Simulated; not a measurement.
**TaMo3: from a trial structure to a relaxed crystal**

Method: DFT PBE, scalar-relativistic, plane waves, PAW. Cutoff 420 eV, Γ-centred k mesh, Gaussian smearing, no spin polarisation in the final step.

TaMo3 was placed on the Cu3Au (L1_2) structure type (Pm-3m, No. 221), with Ta in place of Au, Mo in place of Cu, at a guessed volume.

```
Ta Mo
1.0
     3.90351    0.00000    0.00000
     0.00000    3.90351    0.00000
     0.00000    0.00000    3.90351
Ta Mo
1 3
Direct
  0.00000 0.00000 0.00000
  0.00000 0.50000 0.50000
  0.50000 0.00000 0.50000
  0.50000 0.50000 0.00000
```

Cell and atoms relax at zero pressure; the relaxation can't lower the symmetry of the start. After a coarse first stage the cell is made exact in the group found at 0.06 Å.

Energies over the elements count from the elements' standard structures at the same level, with no empirical corrections.

Problem. What does it relax into?

Solution. It keeps Pm-3m (No. 221). The result has the Cu3Au (L1_2) structure. Conventional cell: a = 4.059 Å. Ta has 12 Mo at 2.87 Å; Mo is coordinated by 4 Ta at 2.87 Å and 8 Mo at 2.87 Å.

Space group Pm-3m (No. 221). a = 4.059 Å, b = 4.059 Å, c = 4.059 Å, α = 90.00°, β = 90.00°, γ = 90.00°
```tsv
atom	site	symmetry	x	y	z
Ta	1a	m-3m	0.0000	0.0000	0.0000
Mo	3c	4/mm.m	0.0000	0.5000	0.5000
```

Problem. What are its volume, energy, density and gap?

Solution. The volume per atom is 16.72 Å³, the density is 11.64 g/cm³ and the energy over the elements is 0.40 eV/atom. The gap on the 12×12×12 mesh is 0 eV (a metal).

The final run used a 12×12×12 mesh on its 4-atom cell and 0.10 eV smearing. The k mesh leaves about 4 meV/atom of noise in metals. Spin–orbit coupling is left out. A structure relaxed within its symmetry needn't be a true minimum. The steps took about 50 core-seconds in all.

Cost: 3 runs of about 0.79 core-minutes in all, on Arm Neoverse V2 (shared hosts).